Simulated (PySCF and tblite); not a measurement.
Values are calculated unless marked as measured or tabulated.
**Dynamics report: pyramidal inversion**

System: C3H10N2, numbered as in [CH3:1][NH:2][N:3]([CH3:4])[CH3:5].

Motion: pyramidal inversion at N2. Level: PBE0/pcSseg-1 + D3(BJ) on B3LYP-D3(BJ)/def2-SVP stationary points, with GFN2-xTB thermal terms. Rates follow Eyring's equation with the number of equivalent paths and no tunnelling. Run with tblite and PySCF.

| point | symmetry | E(GFN2) kcal/mol | E(DFT) kcal/mol | ZPE change kcal/mol | lowest mode cm⁻¹ | dipole D |
| --- | --- | --- | --- | --- | --- | --- |
| start | C1 | 0.0 | 0.0 | 0.00 | 104 | 1.28 |
| saddle | Cs | 5.3 | 6.1 | -1.17 | 469i | 0.69 |
| end | C1 | 0.0 | 0.0 | 0.00 | 105 | 1.28 |

| Item | Value |
| --- | --- |
| Electronic barrier | 6.1 kcal/mol |
| Barrier with zero-point energy | 4.9 kcal/mol |
| ΔH‡ (298 K) | 4.9 kcal/mol |
| ΔS‡ (298 K, symmetry apart) | 0.1 cal/(mol K) |
| Paths | 1 equivalent path |
| End point | the same structure with atoms interchanged, or its mirror image |
| Mean lifetime of the start against this motion at 298 K | 580 ps |
| Cost | 100 s on 1 thread of Intel Xeon 6975P-C, shared host (rough), peak memory 0.67 GiB, launched as `OMP_NUM_THREADS=1 python ens_run.py task.json out` |

```csv
T/K,ΔG‡ kcal/mol,k s⁻¹
150,4.9,2.4×10⁵
200,4.9,2×10⁷
250,4.9,2.9×10⁸
298,4.9,1.7×10⁹
350,4.9,6.7×10⁹
400,4.9,1.8×10¹⁰
500,4.9,7.5×10¹⁰
```

ΔG and ΔG‡ leave out symmetry numbers and mirror images; rates count paths: 1 out.
